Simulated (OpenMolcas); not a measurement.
**SiH4O2 (SMILES O[SiH2]O): a chain of runs**

We compute a single-point energy (HF/ANO-RCC-MB), then the energy (CASSCF(2,2)/ANO-RCC-VDZP), then an energy scan (CASPT2(2,2)/ANO-RCC-VDZP), then the energy along one coordinate (SC-NEVPT2(2,2)/ANO-RCC-VDZP), then an energy scan (MC-PDFT[tPBE](2,2)/ANO-RCC-VDZP) of SiH4O2. 

The results are computed with OpenMolcas 26.06.

## Step 1: The structure to begin with

The species is SiH4O2 (7 atoms), meant as a singlet with charge 0. As SMILES, `O[SiH2]O`. Geometry: relaxed at PBE0-D4/def2-TZVP. This is one conformer, not always the lowest.

Bond lengths: O1–Si2 1.642 Å, Si2–O3 1.642 Å, O1–H4 0.958 Å, Si2–H5 1.481 Å, Si2–H6 1.481 Å, O3–H7 0.958 Å. Angles: O1–Si2–O3 113.5°, O1–Si2–H5 111.5°, O1–Si2–H6 103.9°, O3–Si2–H5 103.9°, O3–Si2–H6 111.5°, Si2–O1–H4 117.7°, Si2–O3–H7 117.7°, H5–Si2–H6 112.9°.

## Step 2: A single-point energy at HF/ANO-RCC-MB (DKH2) (run 1)

geom.xyz reads:

```xyz
7

O     -1.385150    -0.243860    -0.354380
Si     0.051410     0.422210     0.079240
O      1.274030    -0.668570     0.183160
H     -1.456660    -0.615580    -1.234790
H      0.526670     1.393040    -0.933360
H     -0.229300     1.048860     1.391580
H      1.219010    -1.336090     0.868560
```

step1.inp reads:

```
&GATEWAY
Coord=geom.xyz
Basis=ANO-RCC-MB
Group=NoSym
&SEWARD
&SCF
PrOrbitals=0
&LOCALISATION
Occupied
Freeze
Pipek-Mezey
&LOCALISATION
FileOrb=$Project.LocOrb
Virtual
Pipek-Mezey
```

On the command line:

```
$ export MOLCAS_MEM=1860
$ pymolcas step1.inp > step1.log
```

Output:

```text
--- Start Module: gateway ---
[...]
--- Stop Module: gateway /rc=_RC_ALL_IS_WELL_ ---
[...]
      Basis functions           23
[...]
       Convergence after   9 Iterations
[...]
::    Total SCF energy                               -441.5185014186
[...]
      Total spin, S                                     0.0000000000
[...]
      Total electronic charge=   34.000000
      Total            charge=   -0.000000
[...]
      Dipole Moment (debye):
      Origin of the operator (angstrom)=   -0.0044   -0.0358   -0.0067
                   X= -5.1156E-02               Y= -4.2016E-01               Z= -7.8719E-02           Total=  4.3052E-01
      Quadrupole Moment (debye*angstrom):
[...]
--- Start Module: localisation ---
[...]
--- Stop Module: localisation /rc=_RC_ALL_IS_WELL_ ---
--- Start Module: localisation ---
[...]
--- Stop Module: localisation /rc=_RC_ALL_IS_WELL_ ---
[...]
```

Run time: 1.8 s. Hardware: 1 thread of Intel Xeon 6975P-C (Granite Rapids), shared host; peak memory 0.38 GiB.

## Step 3: A single-point energy at CASSCF(2,2)/ANO-RCC-VDZP (DKH2) (run 2)

geom.xyz is that of step 2.

step2.input reads:

```
&GATEWAY
  Coord=geom.xyz
  Basis=ANO-RCC-MB
  Group=NoSym

&SEWARD

&RASSCF
  FileOrb=$CurrDir/step1.LocOrb
  Alter=2
  1 10 17
  1 18 22
  Spin=1
  Nactel=2 0 0
  Inactive=16
  Ras2=2
  OrbListing=Nothing
>>> COPY $Project.RunFile RUNFIL1
>>> COPY $Project.RasOrb INPORB

&GATEWAY
  Coord=geom.xyz
  Basis=ANO-RCC-VDZP
  Group=NoSym

&SEWARD
>>> COPY $Project.RunFile RUNFIL2

&EXPBAS

&RASSCF
  FileOrb=$Project.ExpOrb
  Spin=1
  Nactel=2 0 0
  Inactive=16
  Ras2=2
  OrbListing=Nothing
```

On the command line:

```
$ export MOLCAS_MEM=1860
$ pymolcas step2.input > step2.log
```

Output:

```text
--- Start Module: gateway ---
[...]
      Basis functions           23
[...]
      Number of active orbitals                  2
[...]
      Spin quantum number                      0.0
[...]
      Active orbitals                            2
[...]
      Number of CSFs                             3
[...]
      Number of root(s) required                 1
[...]
      Convergence after 12 iterations
[...]
      printout of CI-coefficients larger than  0.05 for root  1
      energy=    -441.536743
      conf/sym  11     Coeff  Weight
             1  20   0.99487 0.98976
             3  02  -0.10121 0.01024
      Natural orbitals and occupation numbers for root  1
      sym 1:   1.979513   0.020487
      ************************************************************************************************************************
      *                                                    Final results                                                     *
[...]
::    RASSCF root number  1 Total energy:   -441.53674252
[...]
      Basis functions           66
[...]
      Convergence after 18 iterations
[...]
      Natural orbitals and occupation numbers for root  1
      sym 1:   1.981907   0.018093
      ************************************************************************************************************************
      *                                                    Final results                                                     *
[...]
::    RASSCF root number  1 Total energy:   -441.87478238
[...]
      Total electronic charge=   34.000000
      Total            charge=   -0.000000
[...]
      Dipole Moment (debye):
      Origin of the operator (angstrom)=   -0.0044   -0.0358   -0.0067
                   X= -6.8733E-02               Y= -7.2227E-01               Z= -6.0815E-02           Total=  7.2807E-01
      Quadrupole Moment (debye*angstrom):
[...]
```

Run time: 8.4 s. Hardware: 1 thread of Intel Xeon 6975P-C (Granite Rapids), shared host; peak memory 0.42 GiB.

## Step 4: The energy along one coordinate at CASPT2(2,2)/ANO-RCC-VDZP (DKH2, ipea shift 0.25 Eh, pt2 variant SS) (run 3)

step3.input reads:

```
>>> EXPORT MOLCAS_PRINT=2
>>> COPY $CurrDir/step2.RasOrb $Project.RasOrb
>>> ForEach K in (1, 2, 3, 4, 5, 6, 7, 8, 9)

&GATEWAY
  Coord = $CurrDir/point$K.xyz
  Basis = ANO-RCC-VDZP
  Group = NoSym

&SEWARD

&RASSCF
  FileOrb = $Project.RasOrb
  Spin = 1
  Nactel = 2 0 0
  Inactive = 16
  Ras2 = 2
  OrbListing = Nothing

&CASPT2
  Imaginary = 0.2
  Frozen = 7
>>> EndDo
```

On the command line:

```
$ export MOLCAS_MEM=1860
$ pymolcas step3.input > step3.log
```

Output:

```text
[...]
      Basis functions           66
[...]
      Number of active orbitals                  2
[...]
      Spin quantum number                      0.0
[...]
      Active orbitals                            2
[...]
      Number of CSFs                             3
[...]
      Number of root(s) required                 1
[...]
      Convergence after 14 iterations
[...]
      printout of CI-coefficients larger than  0.05 for root  1
      energy=    -441.862494
      conf/sym  11     Coeff  Weight
             1  20   0.99693 0.99388
             3  02  -0.07824 0.00612
      Natural orbitals and occupation numbers for root  1
      sym 1:   1.987758   0.012242
      ************************************************************************************************************************
      *                                                    Final results                                                     *
[...]
::    RASSCF root number  1 Total energy:   -441.86249428
[...]
::    CASPT2 Root  1     Total energy:   -442.33278172
[...]
      Convergence after 14 iterations
[...]
      Natural orbitals and occupation numbers for root  1
      sym 1:   1.981932   0.018068
      ************************************************************************************************************************
      *                                                    Final results                                                     *
[...]
      Convergence after 15 iterations
[...]
      Convergence after 16 iterations
[...]
      Convergence after 17 iterations
[...]
::    RASSCF root number  1 Total energy:   -441.71219209
[...]
::    CASPT2 Root  1     Total energy:   -442.16148399
[...]
      Convergence after 16 iterations
[...]
::    RASSCF root number  1 Total energy:   -441.70654336
[...]
      Reference weight:           0.87897
[...]
::    CASPT2 Root  1     Total energy:   -442.15248764
[...]
```

It took 61 s on 1 thread of Intel Xeon 6975P-C (Granite Rapids), shared host; peak memory 0.42 GiB.

The scan, from its lowest point:

```
H4–O1 (Å)  energy (kJ/mol)
    0.863             35.2
    0.958              0.0
    1.054             15.6
    1.198             82.7
    1.390            194.7
    1.629            319.9
    1.917            422.4
    2.300            484.9
    2.875            508.5
```

## Step 5: An energy scan at SC-NEVPT2(2,2)/ANO-RCC-VDZP (DKH2, pt2 variant SC-NEVPT2) (run 4)

step4.inp reads:

```
>>> EXPORT MOLCAS_PRINT=2
>>> COPY $CurrDir/step2.RasOrb $Project.RasOrb
>>> ForEach K in (1, 2, 3, 4, 5, 6, 7, 8, 9)

&GATEWAY
 Coord=$CurrDir/point$K.xyz
 Basis=ANO-RCC-VDZP
 Group=NoSym

&SEWARD

&RASSCF
 FileOrb=$Project.RasOrb
 Spin=1
 Nactel=2 0 0
 Inactive=16
 Ras2=2
 OrbListing=Nothing

&CASPT2
 SC-NEVPT2
 Frozen=7
>>> EndDo
```

On the command line:

```
$ export MOLCAS_MEM=1860
$ pymolcas step4.inp > step4.log
```

Output:

```text
--- Start Module: gateway ---
[...]
      Basis functions           66
[...]
      Number of active orbitals                  2
[...]
      Spin quantum number                      0.0
[...]
      Active orbitals                            2
[...]
      Number of CSFs                             3
[...]
      Number of root(s) required                 1
[...]
      Convergence after 14 iterations
[...]
      printout of CI-coefficients larger than  0.05 for root  1
      energy=    -441.862494
      conf/sym  11     Coeff  Weight
             1  20   0.99693 0.99388
             3  02  -0.07824 0.00612
      Natural orbitals and occupation numbers for root  1
      sym 1:   1.987758   0.012242
      ************************************************************************************************************************
      *                                                    Final results                                                     *
[...]
::    RASSCF root number  1 Total energy:   -441.86249428
[...]
::    SC-NEVPT2 Root  1     Total energy:   -442.33199848
[...]
      Convergence after 14 iterations
[...]
      Natural orbitals and occupation numbers for root  1
      sym 1:   1.981932   0.018068
      ************************************************************************************************************************
      *                                                    Final results                                                     *
[...]
      Convergence after 15 iterations
[...]
      Convergence after 16 iterations
[...]
      Convergence after 17 iterations
[...]
::    RASSCF root number  1 Total energy:   -441.71219209
[...]
::    SC-NEVPT2 Root  1     Total energy:   -442.15751594
[...]
      Convergence after 16 iterations
[...]
::    RASSCF root number  1 Total energy:   -441.70654336
[...]
::    SC-NEVPT2 Root  1     Total energy:   -442.14865463
[...]
```

It took 59 s on 1 thread of Intel Xeon 6975P-C (Granite Rapids), shared host; peak memory 0.42 GiB.

The scan, from its lowest point:

```
H4–O1 (Å)  energy (kJ/mol)
    0.863             38.1
    0.958              0.0
    1.054             12.9
    1.198             77.7
    1.390            190.9
    1.629            322.1
    1.917            431.3
    2.300            496.2
    2.875            519.4
```

## Step 6: The energy along one coordinate at MC-PDFT[tPBE](2,2)/ANO-RCC-VDZP (DKH2) (run 5)

step5.input reads:

```
* H4O2Si MC-PDFT
>>> EXPORT MOLCAS_PRINT=2
>>> COPY $CurrDir/step2.RasOrb $Project.RasOrb
>>> ForEach K in (1, 2, 3, 4, 5, 6, 7, 8, 9)

&GATEWAY
 COORD=$CurrDir/point$K.xyz
 BASIS=ANO-RCC-VDZP
 GROUP=NoSym

&SEWARD

&RASSCF
 FILEORB=$Project.RasOrb
 SPIN=1
 NACTEL=2 0 0
 INACTIVE=16
 RAS2=2
 ORBLISTING=Nothing

&MCPDFT
 KSDFT=T:PBE
>>> EndDo
```

On the command line:

```
$ export MOLCAS_MEM=1860
$ pymolcas step5.input > step5.log
```

Output:

```text
--- Start Module: gateway ---
[...]
      Basis functions           66
[...]
      Number of active orbitals                  2
[...]
      Spin quantum number                      0.0
[...]
      Active orbitals                            2
[...]
      Number of CSFs                             3
[...]
      Number of root(s) required                 1
[...]
      Convergence after 14 iterations
[...]
      printout of CI-coefficients larger than  0.05 for root  1
      energy=    -441.862494
      conf/sym  11     Coeff  Weight
             1  20   0.99693 0.99388
             3  02  -0.07824 0.00612
      Natural orbitals and occupation numbers for root  1
      sym 1:   1.987758   0.012242
      ************************************************************************************************************************
      *                                                    Final results                                                     *
[...]
::    RASSCF root number  1 Total energy:   -441.86249428
[...]
::    MCPDFT root number  1 Total energy:   -442.86331922
[...]
      Convergence after 14 iterations
[...]
      Natural orbitals and occupation numbers for root  1
      sym 1:   1.981932   0.018068
      ************************************************************************************************************************
      *                                                    Final results                                                     *
[...]
      Convergence after 15 iterations
[...]
      Convergence after 16 iterations
[...]
      Convergence after 17 iterations
[...]
::    RASSCF root number  1 Total energy:   -441.71219209
[...]
::    MCPDFT root number  1 Total energy:   -442.68317049
[...]
      Convergence after 16 iterations
[...]
::    RASSCF root number  1 Total energy:   -441.70654336
[...]
::    MCPDFT root number  1 Total energy:   -442.67339557
[...]
```

Run time: 62 s. Hardware: 1 thread of Intel Xeon 6975P-C (Granite Rapids), shared host; peak memory 0.42 GiB.

The scan, from its lowest point:

```
H4–O1 (Å)  energy (kJ/mol)
    0.863             35.3
    0.958              0.0
    1.054             15.0
    1.198             81.2
    1.390            193.4
    1.629            323.0
    1.917            436.0
    2.300            508.3
    2.875            534.0
```

## Step 7: Summary of results

```
                                                         quantity          value
                               run 1, HF/ANO-RCC-MB: total energy  -441.51850 Eh
                              run 1, HF/ANO-RCC-MB: dipole moment         0.43 D
                                run 1, HF/ANO-RCC-MB: HOMO energy      -13.06 eV
                                run 1, HF/ANO-RCC-MB: LUMO energy        7.41 eV
                              run 1, HF/ANO-RCC-MB: HOMO–LUMO gap       20.47 eV
                    run 2, CASSCF(2,2)/ANO-RCC-VDZP: total energy  -441.87478 Eh
  run 2, CASSCF(2,2)/ANO-RCC-VDZP: dipole moment (CASSCF density)         0.73 D
       run 3, CASPT2(2,2)/ANO-RCC-VDZP: lowest energy of the scan  -442.34618 Eh
    run 4, SC-NEVPT2(2,2)/ANO-RCC-VDZP: lowest energy of the scan  -442.34650 Eh
run 5, MC-PDFT[tPBE](2,2)/ANO-RCC-VDZP: lowest energy of the scan  -442.87678 Eh
```
